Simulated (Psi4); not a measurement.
# UHF/STO-3G run of C2H4N (SMILES [H]/[C]=N/C)

What is the vertical ionisation energy of C2H4N at UHF/STO-3G? 

The results are computed with Psi4 1.11.

4 further runs of the same task are left out: 3 that didn't finish, 1 set aside as unsound or not needed.

### Step 1. The system as given

C2H4N: 7 atoms, total charge 0, spin state doublet. SMILES: `[H]/[C]=N/C`. The coordinates come from a GFN2-xTB relaxation.

Bond lengths: C1–N2 1.232 Å, N2–C3 1.426 Å, C1–H4 1.080 Å, C3–H5 1.093 Å, C3–H6 1.091 Å, C3–H7 1.093 Å. Angles: C1–N2–C3 129.9°, N2–C1–H4 120.9°, N2–C3–H5 111.1°, N2–C3–H6 107.6°, N2–C3–H7 111.5°, H5–C3–H6 108.9°, H5–C3–H7 108.7°, H6–C3–H7 109.0°.

### Step 2. Energy and forces at UHF/STO-3G

File calc.inp:

```
memory 1600 MB

molecule {
  0 2
  C
  N 1 r2
  C 2 r3 1 a3
  H 1 r4 2 a4 3 d4
  H 3 r5 2 a5 1 d5
  H 3 r6 5 a6 2 d6
  H 3 r7 6 a7 5 d7

  r2 = 1.231645
  r3 = 1.425866
  a3 = 129.89689
  r4 = 1.080059
  a4 = 120.89982
  d4 = 179.9042
  r5 = 1.092725
  a5 = 111.13054
  d5 = -63.79335
  r6 = 1.091022
  a6 = 108.88712
  d6 = 118.28916
  r7 = 1.092686
  a7 = 108.98542
  d7 = -118.43368
  units angstrom
  symmetry c1
  no_reorient
  no_com
}

set {
  basis STO-3G
  reference uhf
  puream true
  e_convergence 1e-09
  d_convergence 1e-06
  scf_type pk
  maxiter 150
  level_shift 0.3
  level_shift_cutoff 1e-09
}

energy_value, wavefunction = gradient('scf', return_wfn=True)
oeprop(wavefunction, 'MULLIKEN_CHARGES', 'QUADRUPOLE', 'WIBERG_LOWDIN_INDICES')
print_variables()
```

The run is started by

```console
$ psi4 calc.inp calc.out -n 1
```

calc.out:

```text
[...]
  Running in c1 symmetry.
[...]
  Nuclear repulsion =   65.905961747169371
[...]
  Multiplicity = 2
[...]
  Nalpha       = 12
  Nbeta        = 11
[...]
    Number of basis functions: 19
[...]
   @UHF iter   1:  -130.74115123337427   -2.20943e+00   7.56919e-03 ADIIS/DIIS/SHIFT
[...]
   @UHF iter  39:  -130.76435069996705   -3.12042e-10   1.63689e-07 DIIS/SHIFT
[...]
   @S^2 Observed:                9.859750674E-01
[...]
    Orbital Energies [Eh]
    ---------------------
    Alpha Occupied:
       1A    -15.334671     2A    -11.096331     3A    -11.043988
       4A     -1.173277     5A     -0.940834     6A     -0.728047
       7A     -0.608340     8A     -0.567683     9A     -0.550876
      10A     -0.489344    11A     -0.386960    12A     -0.258911
    Alpha Virtual:
      13A      0.625876    14A      0.905749    15A      0.983969
      16A      1.009517    17A      1.010054    18A      1.107724
      19A      1.359341
    Beta Occupied:
[...]
  @UHF Final Energy:  -130.76435069996705
   => Energetics <=
    Nuclear Repulsion Energy =             65.9059617471693713
    One-Electron Energy =                -307.4830387718047859
    Two-Electron Energy =                 110.8127263246683611
    Total Energy =                       -130.7643506999670535
  UHF NO Occupations:
  HONO-2 :   10  A 1.9987855
  HONO-1 :   11  A 1.8771701
[...]
  -Total Gradient:
     Atom            X                  Y                   Z
    ------   -----------------  -----------------  -----------------
       1       -0.000252947397     0.014601634531     0.063402096484
       2        0.000609219991    -0.051847227655    -0.049131889287
       3       -0.000551493550     0.038222696435    -0.023175407564
       4        0.000065985398    -0.008127682538     0.012963152290
       5       -0.001228197505     0.000879240287    -0.001256077076
       6        0.000083084304     0.005142635537    -0.001338527370
       7        0.001274348759     0.001128703402    -0.001463347477
[...]
 Multipole Moments:
 ------------------------------------------------------------------------------------
     Multipole            Electronic (a.u.)      Nuclear  (a.u.)        Total (a.u.)
 ------------------------------------------------------------------------------------
 L = 1.  Multiply by 2.5417464519 to convert [e a0] to [Debye]
 Dipole X            :          0.0009932           -0.0039944           -0.0030012
 Dipole Y            :          1.1437663           -1.5322539           -0.3884876
 Dipole Z            :         -1.7914387            1.7911029           -0.0003358
 Magnitude           :                                                    0.3884993
 L = 2.  Multiply by 1.3450342976 to convert [e a0^2] to [Debye ang]
 Quadrupole XX       :        -18.3616359            5.6308687          -12.7307672
 Quadrupole XY       :          0.0146219           -0.0052931            0.0093288
[...]
  Mulliken Charges: (a.u.)
   Center  Symbol    Alpha    Beta     Spin     Total
       1     C     3.67514  2.27879  1.39635  0.04607
       2     N     3.40989  3.85018 -0.44029 -0.26007
       3     C     3.09097  2.99923  0.09175 -0.09020
       4     H     0.46611  0.46772 -0.00161  0.06617
       5     H     0.44879  0.47115 -0.02236  0.08006
       6     H     0.45772  0.46280 -0.00508  0.07947
       7     H     0.45137  0.47013 -0.01876  0.07850
   Total alpha = 12.00000, Total beta = 11.00000, Total charge =  0.00000
  Wiberg Bond Indices using Orthogonal Lowdin Orbitals:
[...]
```

It took 1.9 s on 1 thread of Intel Xeon Platinum 8488C (Sapphire Rapids), shared host; peak memory 0.18 GiB.

### Step 3. The singlet cation at the same level

File c2h4n.xyz:

```xyz
7
C2H4N
C     -1.234080    -0.585500    -0.745890
N     -0.626320     0.006110     0.147180
C      0.768900     0.264240     0.287980
H     -2.307290    -0.699770    -0.704770
H      1.333000    -0.665780     0.392390
H      0.903430     0.862130     1.190620
H      1.162370     0.818570    -0.567510
```

File run.py:

```python
import psi4

psi4.set_memory('1600 MB')
psi4.set_num_threads(1)
psi4.core.set_output_file('psi4.out', False)

with open('c2h4n.xyz') as f:
    atoms = ''.join(f.readlines()[2:])
mol = psi4.geometry('1 1\n' + atoms + 'symmetry c1')

psi4.set_options(dict(reference='rhf', puream=True, e_convergence=1e-09, d_convergence=1e-08, scf_type='pk'))

result, w = psi4.gradient('scf/STO-3G', return_wfn=True)
psi4.oeprop(w, 'DIPOLE', 'WIBERG_LOWDIN_INDICES', 'MULLIKEN_CHARGES', title='SCF')
print('gradient / Eh bohr^-1')
print(result.np.round(6))
print(f'energy = {w.energy():.10f} Eh')
```

The run is started by

```console
$ python run.py
```

psi4.out:

```text
[...]
  Running in c1 symmetry.
[...]
  Nuclear repulsion =   65.905960009980774
[...]
  Multiplicity = 1
[...]
  Nalpha       = 11
  Nbeta        = 11
[...]
    Number of basis functions: 19
[...]
   @RHF iter   1:  -130.46327015647310   -1.93155e+00   1.41895e-02 ADIIS/DIIS
[...]
   @RHF iter  12:  -130.52184588488001   -1.64846e-12   7.18791e-09 DIIS
[...]
    Orbital Energies [Eh]
    ---------------------
    Doubly Occupied:
       1A    -15.832488     2A    -11.515465     3A    -11.378597
       4A     -1.561329     5A     -1.245460     6A     -1.031376
       7A     -0.920235     8A     -0.868094     9A     -0.844725
      10A     -0.732676    11A     -0.721211
[...]
  @RHF Final Energy:  -130.52184588488001
   => Energetics <=
    Nuclear Repulsion Energy =             65.9059600099807739
    One-Electron Energy =                -299.5523003973186746
    Two-Electron Energy =                 103.1244945024578783
    Total Energy =                       -130.5218458848800083
[...]
  -Total Gradient:
     Atom            X                  Y                   Z
    ------   -----------------  -----------------  -----------------
       1       -0.004451634095    -0.074532292603    -0.128939500066
       2        0.035796364363     0.081010251711     0.133401277982
       3       -0.078427141295    -0.034656450571    -0.043782920240
       4        0.038603110071     0.027576305909     0.039494735438
       5        0.005708468726     0.006440147323    -0.002135750298
       6       -0.004890681929    -0.002229558994    -0.002522317218
       7        0.007661514159    -0.003608402776     0.004484474402
[...]
 Multipole Moments:
 ------------------------------------------------------------------------------------
     Multipole            Electronic (a.u.)      Nuclear  (a.u.)        Total (a.u.)
 ------------------------------------------------------------------------------------
 L = 1.  Multiply by 2.5417464519 to convert [e a0] to [Debye]
 Dipole X            :         -2.7362348            2.2064148           -0.5298200
 Dipole Y            :         -0.9394534            0.6031346           -0.3363189
 Dipole Z            :         -1.0366427            0.5690615           -0.4675812
 Magnitude           :                                                    0.7825930
[...]
  Mulliken Charges: (a.u.)
   Center  Symbol    Alpha    Beta     Spin     Total
       1     C     2.83309  2.83309  0.00000  0.33383
       2     N     3.51616  3.51616  0.00000 -0.03232
       3     C     3.04310  3.04310  0.00000 -0.08620
       4     H     0.36037  0.36037  0.00000  0.27926
       5     H     0.41554  0.41554  0.00000  0.16893
       6     H     0.41637  0.41637  0.00000  0.16725
       7     H     0.41538  0.41538  0.00000  0.16925
   Total alpha = 11.00000, Total beta = 11.00000, Total charge =  1.00000
  Wiberg Bond Indices using Orthogonal Lowdin Orbitals:
[...]
```

The script printed:

```text
gradient / Eh bohr^-1
[[-0.004452 -0.074532 -0.12894 ]
 [ 0.035796  0.08101   0.133401]
 [-0.078427 -0.034656 -0.043783]
 [ 0.038603  0.027576  0.039495]
 [ 0.005708  0.00644  -0.002136]
 [-0.004891 -0.00223  -0.002522]
 [ 0.007662 -0.003608  0.004484]]
energy = -130.5218458849 Eh
```

Wall time 1.8 s (1 thread of Intel Xeon Platinum 8488C (Sapphire Rapids), shared host); peak memory 0.18 GiB.

### Step 4. Outcome

At UHF/STO-3G:

```
                                          quantity          value
                       doublet C2H4N: total energy  -130.76435 Eh
                      doublet C2H4N: dipole moment         0.99 D
 doublet C2H4N: HOMO energy (highest over α and β)       -7.05 eV
                               doublet C2H4N: ⟨S²⟩          0.986
           doublet C2H4N: largest force on an atom     3.673 eV/Å
                      singlet cation: total energy  -130.52185 Eh
                       singlet cation: HOMO energy      -19.63 eV
                       singlet cation: LUMO energy       -5.37 eV
                     singlet cation: HOMO–LUMO gap       14.26 eV
          singlet cation: largest force on an atom     8.234 eV/Å
vertical ionisation energy (to the singlet cation)       6.599 eV
```

What this shows: Removing an electron at fixed nuclei costs 6.60 eV (637 kJ/mol). The largest force (doublet C2H4N) is 3.67 eV/Å: the shape isn't a stationary point for this species at this level. Only the singlet of the ionised species was computed; a triplet could lie lower. In a minimal basis such a difference can be off by several eV, whatever the method. ⟨S²⟩ (doublet C2H4N) is 0.99 where a pure doublet has 0.75: the reference is spin-contaminated. Mulliken charges (doublet C2H4N) run from -0.26 on N2 to +0.08 on H5; they depend strongly on the basis.
